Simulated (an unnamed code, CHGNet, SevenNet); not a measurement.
**HgS (P3₂21, No. 154): properties by level of theory**

| level (code) | lattice parameter a (Å) | c axis length (Å) |
|---|---|---|
| CHGNet 0.3.0 | ? | 9.918 |
| SevenNet-l3i5 | 4.415 | 9.768 |
| LDA (unnamed code) | 4.036 | ? |
| PBE (unnamed code) | ? | 9.761 |
| PBE+SOC (unnamed code) | 4.487 | 9.741 |
| PBEsol+SOC (unnamed code) | 4.139 | 9.377 |

### Question
What belongs in the gaps?

### Answer

- CHGNet 0.3.0, lattice parameter a (Å): 4.498
- LDA (unnamed code), c axis length (Å): 9.284
- PBE (unnamed code), lattice parameter a (Å): 4.464

Caveats: the cell's volume is over a tenth larger than the published one with PBE, PBE+SOC and the two potentials trained on PBE data (CHGNet, SevenNet). Cinnabar consists of chains held together partly by dispersion, which PBE lacks. The unnamed code's density-functional and Hartree–Fock values are scalar-relativistic unless marked +SOC, with PAW data made under PBE.

Computed values are for the static lattice.
